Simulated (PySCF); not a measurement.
An unknown shows these calculated signals:

¹H NMR (400 MHz, computed): δ 7.16 (t, J = 1.9 Hz, 1H), 7.14 (d, J = 1.6 Hz, 1H), 6.07 (d, J = 2.2 Hz, 1H), 2.63 (br s, 2H).

¹³C{¹H} NMR (computed): δ 139.5 (CH), 135.6 (C), 122.6 (CH), 102.7 (CH).

PySCF 2.14 calculation with σ from GIAO-KT2/pcSseg-2, structure optimised with PBE0-D3(BJ)/def2-SVP and J: B3LYP/pcJ-1 (spin–dipole term only in couplings to heteroatoms); no solvent model, single conformer, no relativistic terms, equivalent nuclei averaged.

References, each an isolated molecule treated in the same way: ¹H (σ = 31.18 ppm), ¹³C (σ = 182.28 ppm) vs TMS.

Q: Which of these does the molecule contain: a heteroaromatic ring, an aldehyde, a vinyl group CH=CH2, an NH or NH2 group, a CF3 group?

A: 
- A heteroaromatic ring: yes.
- An aldehyde: no.
- A vinyl group CH=CH2: no.
- An NH or NH2 group: yes (δH 2.63 (br s)).
- A CF3 group: no.

The data belong to `Nc1ccoc1`, C₄H₅NO; they needn't prove each group on their own.

Carbon signals by region: 4 in the sp2 and nitrile region (100–160 ppm).

OH/NH shifts are gas-phase values; hydrogen bonding in solution moves them, usually downfield. Splittings below 1 Hz are ignored in the labels, and close J values are merged. Unscaled 3J(H,H) at this level run about 10 % above measured values. Shifts are as computed. Against solution values, carbons near 30 ppm lie about +3 ppm off and those near 130 ppm about -1 ppm. Of 1211 compounds with measured shifts, 218 miss one by over three times the rms of a fit or turn the order of signals round; such compounds aren't used in these exercises.

Wall times with 11 atoms in the input: B3LYP/pcJ-1 indirect spin-spin coupling, 27 s; KT2/pcSseg-2 NMR shielding, 49 s. They ran on one thread (processor not recorded). This isn't a like-for-like benchmark.
